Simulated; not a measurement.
Input (FCI/STO-3G):

Input:
```yaml
crystal:
  periodic: [false, false, false]
  atoms:
    - {symbol: C, position_ang: [0.13024566, 0.85108141, -0.45470947]}
    - {symbol: O, position_ang: [-0.00376065, -0.00303305, 0.86250643]}
    - {symbol: C, position_ang: [0.02493219, -0.64005001, -0.38613383]}
    - {symbol: H, position_ang: [-0.92028812, 1.20080584, -0.62002850]}
    - {symbol: H, position_ang: [-0.89689779, -1.18874982, -0.64519838]}
    - {symbol: H, position_ang: [0.91620393, -1.25398011, -0.58976473]}
basis:
  gaussian:
    orbitals: STO-3G
total_charge: -1
magnetization: {spin_polarized: false}
correlation: {method: fci, electrons: outside_noble_gas}
```

From its output:

```
integrals: 0.00 GiB planned
325 factors; integrals over basis functions are off by at most 5.2e-8 eV
mean field: 0.05 GiB planned
mean field evaluation 1: about -4082.4407 eV, gradient 2.2e1 eV
mean field evaluation 2: about -4082.6103 eV, gradient 2.2e1 eV
mean field evaluation 4: about -4084.3724 eV, gradient 1.7e0 eV
mean field evaluation 8: about -4084.3910 eV, gradient 4.4e-2 eV
mean field -4084.39103249 eV, -150.0986019445 hartree, gradient 2.4e-6 eV, S^2 0.000000; 0 other end points of the search recorded, 0 dependent functions left out
3 core orbitals not correlated
reference -4084.39103249 eV, -150.0986019445 hartree; 9, 9 occupied and 6, 6 virtual orbitals, 325 factors
configuration interaction: 2.20 GiB planned
Unfinished report: …
Error: with vectors over 25050025 determinants and the model space of their search the run needs 2.47 GiB of the host's memory, and 2.13 GiB are given
```

The program stopped with an error.
